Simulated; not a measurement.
**AlH3 (triplet): inputs that go wrong at a displaced geometry (v1)**

2 inputs are run for AlH3 (triplet) as typed; the log has to tell whether the result can be used and what must change.

Method: the settings change from run to run; program: unnamed code, Gaussian basis.

### 1 The geometry

The geometry is a PBE0/def2-TZVP stationary point (not a proven minimum) with its atoms shifted at random (size 0.040 Å).

4 atoms, charge 0, spin multiplicity 3.

Atoms are counted from 1 here; the program's logs count them from 0.

Bond lengths: Al1–H2 1.609 Å, Al1–H3 1.795 Å, Al1–H4 1.838 Å. Angles: H2–Al1–H3 102.8°, H2–Al1–H4 101.0°, H3–Al1–H4 30.2°.

### 2 Input 1

Contents of in.yaml:

```yaml
crystal:
  periodic: [false, false, false]
  atoms:
    - {symbol: Al, position_ang: [0.000314, 0.074165, -0.092647]}
    - {symbol: H, position_ang: [-0.000519, -1.388800, -0.762149]}
    - {symbol: H, position_ang: [0.468095, -0.266854, 1.606210]}
    - {symbol: H, position_ang: [-0.475982, -0.329668, 1.636013]}
basis:
  gaussian: {orbitals: def2-SVP}
correlation: {active_space: {window: {electrons: 4, orbitals: 4}}}
accuracy: high
magnetization: {spin_polarized: true, initial_magnetization: 2}
```

Command:

```
dft run in.yaml --threads 1 --pin off --events-out ev --progress --plain --max-ram 2393MiB
```

The log of the run:

```text
Error: invalid value for `correlation.active_space`: it starts from restricted Hartree–Fock orbitals; set hamiltonian.xc: hf without magnetization.spin_polarized
```

It took 0.03 s on 1 thread of Intel Xeon 6975P-C, shared host.

**Diagnosis.** The run was refused. An active space is asked on unrestricted orbitals. Cure: drop spin_polarized: true.

### 3 Input 2

Contents of in.yaml:

```yaml
crystal:
  periodic: [false, false, false]
  atoms:
    - {symbol: Al, position_ang: [0.000314, 0.074165, -0.092647]}
    - {symbol: H, position_ang: [-0.000519, -1.388800, -0.762149]}
    - {symbol: H, position_ang: [0.468095, -0.266854, 1.606210]}
    - {symbol: H, position_ang: [-0.475982, -0.329668, 1.636013]}
basis:
  gaussian: {orbitals: cc-pVDZ, fitting: {mean_field: def2-universal-jkfit}}
magnetization: {spin_polarized: false, initial_magnetization: 2}
correlation: {method: sc_nevpt2, electrons: outside_noble_gas, active_space: {window: {electrons: 4, orbitals: 4}, states: [{multiplicity: 3, weights: [1, 1]}], root: 2}}
scf: {lower_state_search: light}
```

The command is unchanged.

The log of the run:

```text
Error: the active space averages no state 2, counted from zero
```

Wall time 0.03 s (1 thread of Intel Xeon 6975P-C, shared host).

What is wrong: The run was refused. The root asked for lies beyond the states averaged. Cure: average more states or name a lower root.

### 4 How the runs ended

| input | level | ended | cause | time |
| --- | --- | --- | --- | --- |
| 1 | CASSCF(4,4)/def2-SVP | refused | an active space is asked on unrestricted orbitals | 0.03 s |
| 2 | NEVPT2(4,4)/cc-pVDZ | refused | the root asked for lies beyond the states averaged | 0.03 s |

2 refused.
